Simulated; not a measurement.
**Iodine, solid I2 (Cmce) under r²SCAN: convergence with the plane-wave cutoff**

How high must the plane-wave cutoff be for energy and pressure to settle? The geometry was relaxed under r²SCAN beforehand and stays fixed; 9 values are run, from 150 to 800 eV. Wanted are the values from which on the energy stays within 10 and 1 meV/atom, and the pressure within 0.5 GPa, of the last run. Within the series other settings stay, but some runs also write fields, which adds to their time. Spin polarisation is left out.

Program: an electronic-structure code. Level of theory: DFT r²SCAN, plane waves with PAW, scalar-relativistic. These are calculated values, not measurements.

## (1) The system as given

The structure is orthorhombic, space group Cmce (No. 64). Conventional cell: a = 7.740 Å, b = 4.625 Å, c = 9.889 Å, α = 90.00°, β = 90.00°, γ = 90.00°. I (site symmetry m) is surrounded by 1 I at 2.77 Å.

As a file:

```
I
1.0
     3.87006   -2.31260    0.00000
     3.87006    2.31260    0.00000
     0.00000    0.00000    9.88874
I
4
Direct
  0.84573 0.15427 0.12003
  0.65427 0.34573 0.62003
  0.15427 0.84573 0.87997
  0.34573 0.65427 0.37997
```

## (2) The usual settings first

Input file input.yaml:

```yaml
crystal:
  lattice:
    - [3.8700618714, -2.3126027455, 0.0]
    - [3.8700618714, 2.3126027455, 0.0]
    - [0.0, 0.0, 9.8887364343]
  atoms:
    - { symbol: I, position: [0.8457316503, 0.1542683497, 0.1200270611] }
    - { symbol: I, position: [0.6542683497, 0.3457316503, 0.6200270611] }
    - { symbol: I, position: [0.1542683497, 0.8457316503, 0.8799729389] }
    - { symbol: I, position: [0.3457316503, 0.6542683497, 0.3799729389] }
hamiltonian:
  xc: r2scan
  pseudopotentials:
    kind: paw
    paw:
      I: "pseudopotentials/I.paw"
basis:
  ecutwfc: 500
  fft_grid_basis: typed
kpoints:
  mp_grid: { grid: [8, 8, 3], shift: [0, 0, 0] }
magnetization:
  spin_polarized: false
scf:
  occupations: { method: fermi_dirac, width: 0.05 }
  lower_state_search: "off"
output:
  stress: true
  write_density: true
  write_potential: true
  elf: true
  volumetric_format: npy
```

On the command line:

```
dft run input.yaml --threads 2 --pin off --max-ram 5120MiB --backend cpu --events-out ev --progress --plain --runs-dir out
```

Output (excerpt; [...] marks lines left out):

```text
Warning: RAYON_NUM_THREADS=2 ignored (pool sized by the plan → 2); use --threads N
[...]
Pseudopotentials: kind: paw
Pseudopotential: I, paw, valence charge 17, recommended cutoff 500 eV (meta_gga), <dir>
Functional definition: r2SCAN
[...]
Crystal: 4 atoms, lattice volume = 177.007 Å³
Basis set: ecut = 500 eV, 4507 PW (Γ), exchange–correlation on 144×144×300 points (64 copies of the dense FFT grid, shifted against one another)
Bands: 41, of which v1, the nominal top of the filled ones, is band 34 counted from 1 (33 counted from 0)
Symmetry: 8 space group operations
Space group: Cmce (ITA 64), of the structure as read, at distance tolerance 5.6e-5 Å
k-points: 42 of 192
[...]
SCF iter   1: F=-30112.088724 eV  HF=-30112.089059 eV  |F-HF|=3.35e-4  |Δ(HF+E_count)|=         —  Δρ=2.95e-3  dr2=1.64e-2  dr2_τ=6.20e-3  ethr=1.77e-3  ⟨swp⟩=9.1  Hψ=8432  notcnv=0  defer=18
[...]
SCF iter   7: F=-30112.093002 eV  HF=-30112.093002 eV  |F-HF|=5.11e-9  |Δ(HF+E_count)|=   1.77e-7  Δρ=2.53e-6  dr2=8.59e-9  dr2_τ=1.41e-10  ethr=1.47e-10  ⟨swp⟩=19.0  Hψ=13450  notcnv=0
[...]
SCF converged after 7 iterations
Free energy (F): -30112.093002 eV
[...]
E sigma→0 (E₀):  -30112.093001 eV
Entropy (-TS):   -0.000001 eV (-0.000 meV/atom)
Fermi energy:    4.768068 eV
[...]
--- Stress (GPa, compression-positive) ---
        0.011026       0.000000       0.000000
        0.000000      -0.008851       0.000000
        0.000000       0.000000      -0.051477
  P = ⅓ Tr σ = -0.0164 GPa (-0.164 kbar)
--- Band table (eV; the first three rows and the last of 42) ---
[...]
```

It took 16 s on 2 threads of Intel Xeon Platinum 8375C at 2.90GHz (Ice Lake), shared host; peak memory 1 GiB.

## (3) Run at 150 eV

The run at 150 eV.

Edit input.yaml of step 2 so:

```diff
@@ -17,6 +17,6 @@
 basis:
-  ecutwfc: 500
+  ecutwfc: 150
   fft_grid_basis: typed
 kpoints:
-  mp_grid: { grid: [8, 8, 3], shift: [0, 0, 0] }
+  mp_grid: { grid: [8, 8, 4], shift: [0, 0, 0] }
 magnetization:
@@ -28,5 +28 @@
   stress: true
-  write_density: true
-  write_potential: true
-  elf: true
-  volumetric_format: npy
```

On the command line:

```
dft run input.yaml --threads 2 --pin off --max-ram 5120MiB --backend cpu --events-out ev --progress --plain --runs-dir out
```

Output (excerpt; [...] marks lines left out):

```text
Warning: basis.ecutwfc = 150 eV is below the records' recommended 500 eV, and the density's cutoff is lower with it unless basis.ecutrho_ratio is high enough to keep the records' density cutoff: compare with a run at a higher cutoff
Warning: RAYON_NUM_THREADS=2 ignored (pool sized by the plan → 2); use --threads N
[...]
[... 3 set-up lines as earlier in the session ...]
[...]
Crystal: 4 atoms, lattice volume = 177.007 Å³
Basis set: ecut = 150 eV, 741 PW (Γ), exchange–correlation on 80×80×160 points (64 copies of the dense FFT grid, shifted against one another)
Bands: 39, of which v1, the nominal top of the filled ones, is band 34 counted from 1 (33 counted from 0)
[... 2 set-up lines as earlier in the session ...]
k-points: 63 of 256
[...]
SCF iter   1: F=-29768.017134 eV  HF=-29826.732019 eV  |F-HF|=5.87e1  |Δ(HF+E_count)|=         —  Δρ=2.08e-1  dr2=4.10e1  dr2_τ=3.07e0  ethr=1.77e-3  ⟨swp⟩=6.4  Hψ=11041  notcnv=0
[...]
SCF iter   8: F=-29791.127749 eV  HF=-29791.127749 eV  |F-HF|=2.06e-9  |Δ(HF+E_count)|=   1.61e-7  Δρ=1.91e-6  dr2=7.61e-9  dr2_τ=5.30e-10  ethr=1.47e-10  ⟨swp⟩=4.0  Hψ=7584  notcnv=0
[...]
SCF converged after 8 iterations
Free energy (F): -29791.127749 eV
[...]
E sigma→0 (E₀):  -29791.127747 eV
Entropy (-TS):   -0.000004 eV (-0.001 meV/atom)
Fermi energy:    3.932909 eV
[...]
--- Stress (GPa, compression-positive) ---
       15.999720       0.000000       0.000000
        0.000000      11.449741       0.000000
        0.000000       0.000000      -3.237006
  P = ⅓ Tr σ = 8.0708 GPa (80.708 kbar)
```

It took 3.8 s on 2 threads of Intel Xeon Platinum 8375C at 2.90GHz (Ice Lake), shared host; peak memory 0.45 GiB.

## (4) Run at 200 eV

The run at 200 eV.

Edit input.yaml of step 3 so:

```diff
@@ -17,3 +17,3 @@
 basis:
-  ecutwfc: 150
+  ecutwfc: 200
   fft_grid_basis: typed
```

On the command line:

```
dft run input.yaml --threads 2 --pin off --max-ram 5120MiB --backend cpu --events-out ev --progress --plain --runs-dir out
```

Output (excerpt; [...] marks lines left out):

```text
Warning: basis.ecutwfc = 200 eV is below the records' recommended 500 eV, and the density's cutoff is lower with it unless basis.ecutrho_ratio is high enough to keep the records' density cutoff: compare with a run at a higher cutoff
Warning: RAYON_NUM_THREADS=2 ignored (pool sized by the plan → 2); use --threads N
[...]
[... 3 set-up lines as earlier in the session ...]
[...]
Crystal: 4 atoms, lattice volume = 177.007 Å³
Basis set: ecut = 200 eV, 1143 PW (Γ), exchange–correlation on 96×96×192 points (64 copies of the dense FFT grid, shifted against one another)
Bands: 39, of which v1, the nominal top of the filled ones, is band 34 counted from 1 (33 counted from 0)
[... 2 set-up lines as earlier in the session ...]
k-points: 63 of 256
[...]
SCF iter   1: F=-30072.962926 eV  HF=-30075.589291 eV  |F-HF|=2.63e0  |Δ(HF+E_count)|=         —  Δρ=3.98e-2  dr2=1.42e0  dr2_τ=2.58e-1  ethr=1.77e-3  ⟨swp⟩=7.2  Hψ=10312  notcnv=0
[...]
SCF iter   7: F=-30074.039289 eV  HF=-30074.039289 eV  |F-HF|=3.98e-9  |Δ(HF+E_count)|=   2.19e-7  Δρ=4.96e-6  dr2=3.60e-8  dr2_τ=1.86e-9  ethr=1.47e-10  ⟨swp⟩=5.0  Hψ=8408  notcnv=0
[...]
SCF converged after 7 iterations
Free energy (F): -30074.039289 eV
[...]
E sigma→0 (E₀):  -30074.039289 eV
Entropy (-TS):   -0.000001 eV (-0.000 meV/atom)
Fermi energy:    4.676454 eV
[...]
--- Stress (GPa, compression-positive) ---
       -0.300288       0.000000       0.000000
        0.000000       0.613508       0.000000
        0.000000       0.000000      -0.128408
  P = ⅓ Tr σ = 0.0616 GPa (0.616 kbar)
```

Wall time 5 s (2 threads of Intel Xeon Platinum 8375C at 2.90GHz (Ice Lake), shared host); peak memory 0.56 GiB.

## (5) Run at 250 eV

The run at 250 eV.

Edit input.yaml of step 4 so:

```diff
@@ -17,3 +17,3 @@
 basis:
-  ecutwfc: 200
+  ecutwfc: 250
   fft_grid_basis: typed
```

On the command line:

```
dft run input.yaml --threads 2 --pin off --max-ram 5120MiB --backend cpu --events-out ev --progress --plain --runs-dir out
```

Output (excerpt; [...] marks lines left out):

```text
Warning: basis.ecutwfc = 250 eV is below the records' recommended 500 eV, and the density's cutoff is lower with it unless basis.ecutrho_ratio is high enough to keep the records' density cutoff: compare with a run at a higher cutoff
Warning: RAYON_NUM_THREADS=2 ignored (pool sized by the plan → 2); use --threads N
[...]
[... 3 set-up lines as earlier in the session ...]
[...]
Crystal: 4 atoms, lattice volume = 177.007 Å³
Basis set: ecut = 250 eV, 1557 PW (Γ), exchange–correlation on 96×96×216 points (64 copies of the dense FFT grid, shifted against one another)
Bands: 39, of which v1, the nominal top of the filled ones, is band 34 counted from 1 (33 counted from 0)
[... 2 set-up lines as earlier in the session ...]
k-points: 63 of 256
[...]
SCF iter   1: F=-30107.798994 eV  HF=-30107.929723 eV  |F-HF|=1.31e-1  |Δ(HF+E_count)|=         —  Δρ=9.19e-3  dr2=8.63e-2  dr2_τ=2.47e-2  ethr=1.77e-3  ⟨swp⟩=7.9  Hψ=10794  notcnv=0
[...]
SCF iter   7: F=-30107.864766 eV  HF=-30107.864766 eV  |F-HF|=2.17e-9  |Δ(HF+E_count)|=   1.39e-7  Δρ=1.66e-6  dr2=8.40e-9  dr2_τ=9.11e-11  ethr=1.47e-10  ⟨swp⟩=5.0  Hψ=8278  notcnv=0
[...]
SCF converged after 7 iterations
Free energy (F): -30107.864766 eV
[...]
E sigma→0 (E₀):  -30107.864766 eV
Entropy (-TS):   -0.000001 eV (-0.000 meV/atom)
Fermi energy:    4.762782 eV
[...]
--- Stress (GPa, compression-positive) ---
       -0.014733       0.000000       0.000000
        0.000000      -0.201194       0.000000
        0.000000       0.000000      -0.278007
  P = ⅓ Tr σ = -0.1646 GPa (-1.646 kbar)
```

Run time: 7.1 s. Hardware: 2 threads of Intel Xeon Platinum 8375C at 2.90GHz (Ice Lake), shared host; peak memory 0.58 GiB.

## (6) Run at 300 eV

The run at 300 eV.

Edit input.yaml of step 5 so:

```diff
@@ -17,3 +17,3 @@
 basis:
-  ecutwfc: 250
+  ecutwfc: 300
   fft_grid_basis: typed
```

On the command line:

```
dft run input.yaml --threads 2 --pin off --max-ram 5120MiB --backend cpu --events-out ev --progress --plain --runs-dir out
```

Output (excerpt; [...] marks lines left out):

```text
Warning: basis.ecutwfc = 300 eV is below the records' recommended 500 eV, and the density's cutoff is lower with it unless basis.ecutrho_ratio is high enough to keep the records' density cutoff: compare with a run at a higher cutoff
Warning: RAYON_NUM_THREADS=2 ignored (pool sized by the plan → 2); use --threads N
[...]
[... 3 set-up lines as earlier in the session ...]
[...]
Crystal: 4 atoms, lattice volume = 177.007 Å³
Basis set: ecut = 300 eV, 2091 PW (Γ), exchange–correlation on 108×108×240 points (64 copies of the dense FFT grid, shifted against one another)
Bands: 39, of which v1, the nominal top of the filled ones, is band 34 counted from 1 (33 counted from 0)
[... 2 set-up lines as earlier in the session ...]
k-points: 63 of 256
[...]
SCF iter   1: F=-30111.724529 eV  HF=-30111.733905 eV  |F-HF|=9.38e-3  |Δ(HF+E_count)|=         —  Δρ=3.78e-3  dr2=2.26e-2  dr2_τ=6.96e-3  ethr=1.77e-3  ⟨swp⟩=8.7  Hψ=12360  notcnv=0
[...]
SCF iter   6: F=-30111.735555 eV  HF=-30111.735555 eV  |F-HF|=2.83e-8  |Δ(HF+E_count)|=   1.38e-6  Δρ=5.56e-6  dr2=5.83e-8  dr2_τ=2.65e-9  ethr=1.47e-10  ⟨swp⟩=4.0  Hψ=9691  notcnv=0
[...]
SCF converged after 6 iterations
Free energy (F): -30111.735555 eV
[...]
E sigma→0 (E₀):  -30111.735555 eV
Entropy (-TS):   -0.000001 eV (-0.000 meV/atom)
Fermi energy:    4.772879 eV
[...]
--- Stress (GPa, compression-positive) ---
       -0.018599       0.000000       0.000000
        0.000000      -0.023170       0.000000
        0.000000       0.000000      -0.040219
  P = ⅓ Tr σ = -0.0273 GPa (-0.273 kbar)
```

Wall time 8.4 s (2 threads of Intel Xeon Platinum 8375C at 2.90GHz (Ice Lake), shared host); peak memory 0.7 GiB.

(Part 1 of 2 ends here.)
